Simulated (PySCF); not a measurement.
Isomers of C4H2N2, one GFN2-xTB conformer each. Single-point energies are computed at PBE0/pcSseg-1 (PySCF, gas phase, no added dispersion term), electronic only.

```tsv
SMILES	GFN2-xTB relative energy (kcal/mol)
N#C/C=C/C#N	0.0
N#C/C=C\C#N	0.9
[H]/N=C(\C#C)C#N	26.2
C=C(C#N)C#N	3.0
```

**Question.** What does PBE0/pcSseg-1 give for the same structures?

**Answer.** 
```
          SMILES  PBE0/pcSseg-1 E (Eh)  PBE0/pcSseg-1 (kcal/mol)  GFN2-xTB (kcal/mol)  point group
     N#C/C=C/C#N            -262.72518                       0.0                  0.0          C2h
     N#C/C=C\C#N            -262.72337                       1.1                  0.9          C2v
     C=C(C#N)C#N            -262.71810                       4.4                  3.0          C2v
[H]/N=C(\C#C)C#N            -262.66384                      38.5                 26.2           Cs
```

Both levels put the same isomer lowest; measured from each level's own lowest isomer, the values differ by up to 12.3 kcal/mol ([H]/N=C(\C#C)C#N: 26.2 against 38.5). As drawn, the lowest has a C=C bond outside aromatic rings, which the highest lacks; the highest has a C≡C bond, a C=N bond and an N–H bond, which the lowest lacks. Neighbours under 2.5 kcal/mol apart (N#C/C=C/C#N and N#C/C=C\C#N) can change places with a better method, another conformer or zero-point energy. N#C/C=C/C#N and N#C/C=C\C#N are stereoisomers, 1.1 kcal/mol apart in the conformers taken.

**Question.** Which frontier levels, dipoles and rotational constants go with these structures?

**Answer.** 
```
          SMILES  HOMO (eV, PBE0/pcSseg-1)  LUMO (eV)  dipole (D)      A, B, C (MHz)
     N#C/C=C/C#N                     -8.96      -3.21        0.00  46496, 1517, 1469
     N#C/C=C\C#N                     -8.92      -3.12        5.35   7543, 2727, 2003
     C=C(C#N)C#N                     -9.07      -2.95        4.45   6455, 3020, 2057
[H]/N=C(\C#C)C#N                     -8.90      -2.77        4.79   6456, 3018, 2057
```

Time and hardware: 4 timed runs behind this (PBE0/pcSseg-1 NMR shielding; inputs of 8 atoms) took 5 to 18 s of wall time each, on one thread (processor not recorded).
